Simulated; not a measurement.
Input file:

```yaml
crystal:
  periodic: [false, false, false]
  atoms:
    - {symbol: Mo, position_ang: [0.000000, 0.000000, 0.353257]}
    - {symbol: O, position_ang: [0.000000, 0.000000, -1.817854]}
    - {symbol: H, position_ang: [0.000000, 0.780356, -2.384507]}
    - {symbol: H, position_ang: [0.000000, -0.780356, -2.384507]}
basis:
  gaussian: {orbitals: def2-SVP}
total_charge: 1
magnetization: {spin_polarized: false, initial_magnetization: 5}
hamiltonian: {pseudopotentials: {relativity: none}}
correlation: {method: mp2, frozen_orbitals: {Mo: 9}}
accuracy: high
scf: {lower_state_search: off}
output: {forces: true}
```

```sh
$ dft run in.yaml --threads 1 --pin off --events-out ev --progress --plain --max-ram 2393MiB
```

**Question.** How does this run end?

**Answer.** Refused. The input was made wrong on purpose (wrong frozen-orbital counts), so the run isn't a sound calculation of what was asked.
```
these checks for a lower state are left out or cut short: starts, cluster_reference, orbital_swaps, neighbouring_geometries, increment
Error: "frozen_orbitals" has no count for O
```

The MP2/def2-SVP run behind this (4 atoms in its input) lasted 0.06 s of wall time on one thread of Arm Neoverse V1. The host was shared, and the program was a development build.
